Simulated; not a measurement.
**C2H3Cl2F (1,1-dichloro-1-fluoroethane): wB97M-V/6-31G(d) (spherical functions)**

Aim: the energy change on altering one bond length of C2H3Cl2F (1,1-dichloro-1-fluoroethane) at wB97M-V/6-31G* (spherical functions), from 2 runs. 

The results are computed with an electronic-structure code.

69 further runs of the same task are left out: 1 that didn't finish, 68 set aside as unsound or not needed.

**1. Starting point**

The species is C2H3Cl2F (8 atoms), meant as a singlet with charge 0. SMILES: `CC(F)(Cl)Cl`. Geometry: relaxed at PBE0-D4/def2-TZVP.

Bond lengths: C1–C2 1.502 Å, C2–F3 1.348 Å, C2–Cl4 1.776 Å, C2–Cl5 1.776 Å, C1–H6 1.091 Å, C1–H7 1.091 Å, C1–H8 1.088 Å. Some angles: C1–C2–F3 110.1°, C1–C2–Cl4 111.1°, C1–C2–Cl5 111.1°, F3–C2–Cl4 107.6°, F3–C2–Cl5 107.6°, Cl4–C2–Cl5 109.3°, C2–C1–H6 108.9°, C2–C1–H7 108.9°, C2–C1–H8 110.1°, H6–C1–H7 109.8°.

**2. A single-point energy at wB97M-V/6-31G(d) (spherical functions)**

job.yaml

```yaml
crystal:
  periodic: [false, false, false]
  atoms:
    - {symbol: C, position_ang: [-0.133500, -0.505900, 0.646300]}
    - {symbol: C, position_ang: [0.199400, 0.391300, -0.511300]}
    - {symbol: F, position_ang: [1.523600, 0.643200, -0.537400]}
    - {symbol: Cl, position_ang: [-0.232400, -0.372700, -2.055900]}
    - {symbol: Cl, position_ang: [-0.641100, 1.950200, -0.373000]}
    - {symbol: H, position_ang: [0.163400, -0.011800, 1.572000]}
    - {symbol: H, position_ang: [0.414900, -1.442000, 0.535900]}
    - {symbol: H, position_ang: [-1.202100, -0.709300, 0.667600]}
basis:
  gaussian:
    orbitals: 6-31G_st_-spherical.json
hamiltonian:
  xc: {name: wB97M-V}
accuracy: high
output: {orbitals: {seedname: orbitals}}
```

The basis set 6-31G* is read from a file made from the Basis Set Exchange's data (not shown).

Command:

```sh
$ dft run job.yaml --threads 1 --pin off --max-ram 3480MiB --events-out events.jsonl --progress --plain --runs-dir runs
```

The log of the run:

```text
Warning: RAYON_NUM_THREADS=1 ignored (pool sized by the plan → 1); use --threads N
Functional definition: wB97M-V
  name "wB97M-V"
  parameter omega = 0.3/bohr
  parameter cx = 0.15
  parameter cx01 = 1.007
  parameter cx10 = 0.259
  parameter css00 = 0.443
  parameter css04 = -1.437
  parameter css10 = -4.535
  parameter css20 = -3.390
  parameter css43 = 4.278
  parameter cos00 = 1.000
  parameter cos10 = 1.358
  parameter cos20 = 2.924
  parameter cos21 = -8.812
  parameter cos60 = -1.390
  parameter cos61 = 9.142
  parameter b = 6.0
  parameter c = 0.01
  gx(w, u) = 1 - cx + cx01*u + cx10*w
  gss(w, u) = css00 + css04*u^4 + css10*w + css20*w^2 + css43*w^4*u^3
  gos(w, u) = cos00 + cos10*w + (cos20 + cos21*u)*w^2 + (cos60 + cos61*u)*w^6
  exchange = spin_sum(e_x_unif_sr(omega)*gx(b97_w, b97_u_x)) + cx*exact_x_sr(omega) + exact_x_lr(omega)
  correlation = spin_sum(e_c_pw_mod_same_spin*gss(b97_w, b97_u_same))
      + integral(e_c_pw_mod_opposite_spin*gos(b97_w_opposite, b97_u_opposite)) + vv10(b, c)
1944 factors; integrals over basis functions are off by at most 3.8e-9 eV
339 factors; integrals over basis functions are off by at most 1.8e-9 eV
mean field evaluation 1: about -29878.0751 eV, gradient 3.7e1 eV
mean field evaluation 2: about -29878.4364 eV, gradient 3.8e1 eV
mean field evaluation 4: about -29880.9402 eV, gradient 1.3e0 eV
mean field evaluation 8: about -29881.0924 eV, gradient 2.8e-2 eV
mean field evaluation 16: about -29881.0924 eV, gradient 1.3e-5 eV
mean field -29881.09243130 eV, -1098.1098927185 hartree, gradient 2.4e-8 eV, S^2 0.000000; 0 other end points of the search recorded, 0 dependent functions left out
reference -29881.09243447 eV, -1098.1098928349 hartree; 29, 29 occupied and 55, 55 virtual orbitals, 1944 factors
Total energy: -29881.09243447 eV, -1098.1098928349 hartree
```

It took 72 s on 1 thread of Arm Neoverse V2, shared host; peak memory 0.58 GiB.

**3. The distorted shape at the same level**

job.yaml

```yaml
crystal:
  periodic: [false, false, false]
  atoms:
    - {symbol: C, position_ang: [0.875116, -2.376610, 0.480337]}
    - {symbol: C, position_ang: [1.208016, -1.479410, -0.677263]}
    - {symbol: F, position_ang: [2.532216, -1.227510, -0.703363]}
    - {symbol: Cl, position_ang: [0.776216, -2.243410, -2.221863]}
    - {symbol: Cl, position_ang: [-0.641100, 1.950200, -0.373000]}
    - {symbol: H, position_ang: [1.172016, -1.882510, 1.406037]}
    - {symbol: H, position_ang: [1.423516, -3.312710, 0.369937]}
    - {symbol: H, position_ang: [-0.193484, -2.580010, 0.501637]}
basis:
  gaussian:
    orbitals: 6-31G_st_-spherical.json
output:
  orbitals: {seedname: orbitals}
accuracy: high
hamiltonian:
  xc: {name: wB97M-V}
```

The basis set 6-31G* is read from a file made from the Basis Set Exchange's data (not shown).

Command:

```sh
$ dft run job.yaml --threads 1 --pin off --max-ram 3480MiB --events-out events.jsonl --progress --plain --runs-dir runs
```

The log of the run, shortened:

```text
Warning: RAYON_NUM_THREADS=1 ignored (pool sized by the plan → 1); use --threads N
[... 2 set-up lines as earlier in the session ...]
[...]
  gx(w, u) = 1 - cx + cx01*u + cx10*w
  gss(w, u) = css00 + css04*u^4 + css10*w + css20*w^2 + css43*w^4*u^3
  gos(w, u) = cos00 + cos10*w + (cos20 + cos21*u)*w^2 + (cos60 + cos61*u)*w^6
[...]
      + integral(e_c_pw_mod_opposite_spin*gos(b97_w_opposite, b97_u_opposite)) + vv10(b, c)
1832 factors; integrals over basis functions are off by at most 7.9e-9 eV
358 factors; integrals over basis functions are off by at most 2.1e-9 eV
[...]
mean field -29876.17630021 eV, -1097.9292282330 hartree, gradient 8.5e-8 eV, S^2 0.000000; 4 other end points of the search recorded, 0 dependent functions left out
reference -29876.17630389 eV, -1097.9292283684 hartree; 29, 29 occupied and 55, 55 virtual orbitals, 1832 factors
Total energy: -29876.17630389 eV, -1097.9292283684 hartree
```

Run time: 2.1 min. Hardware: 1 thread of Arm Neoverse V2, shared host; peak memory 0.56 GiB.

**4. Summary of results**

Level: wB97M-V/6-31G* (spherical functions).

| quantity | value |
| --- | --- |
| first shape: total energy | -1098.10989 Eh |
| first shape: HOMO energy | -11.06 eV |
| first shape: LUMO energy | 2.20 eV |
| first shape: HOMO–LUMO gap | 13.26 eV |
| distorted shape: total energy | -1097.92923 Eh |
| distorted shape: HOMO energy | -8.59 eV |
| distorted shape: LUMO energy | -4.21 eV |
| distorted shape: HOMO–LUMO gap | 4.38 eV |
| energy change with the C2–Cl5 bond stretched from 1.776 to 3.908 Å | 4.916 eV |

With the C2–Cl5 bond stretched from 1.776 to 3.908 Å the energy rises by 4.92 eV (113 kcal/mol). The first shape isn't relaxed at this level, so the change isn't measured from a minimum. A restricted reference can't describe the breaking bond well at this length.
